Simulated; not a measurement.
bcc Rb, treated with HSE06 (PAW).

An unrelaxed, unreconstructed slab of the (110) face, cut from the bulk at the r²SCAN lattice constant, has 4 atoms, two equal faces of 23.313 Å² each and an energy of -13078.9990 eV. A bulk cell of 2 atoms with the same orientation and in-plane k mesh has -6539.6194 eV. Energies are extrapolated to zero smearing.

Numerical settings: plane-wave cutoff 500 eV, 6×6×1 k mesh (along the axes of the cell as run), Fermi–Dirac smearing 0.1 eV, scalar-relativistic PAW data made under PBE.

Worked out: γ = (E_slab − N E_bulk per atom)/2A = [-13078.9990 − 4 × (-6539.6194/2)]/(2 × 23.313) = 0.0051 eV/Å². With 16.022 J/m² per eV/Å² this is 0.08 J/m², or 0.12 eV per surface cell and face.

Note: exact exchange on metals is sensitive to the k mesh and can open a false gap; the run warned that its exchange threshold was loose for the stress.

The program is a code for electronic structure.
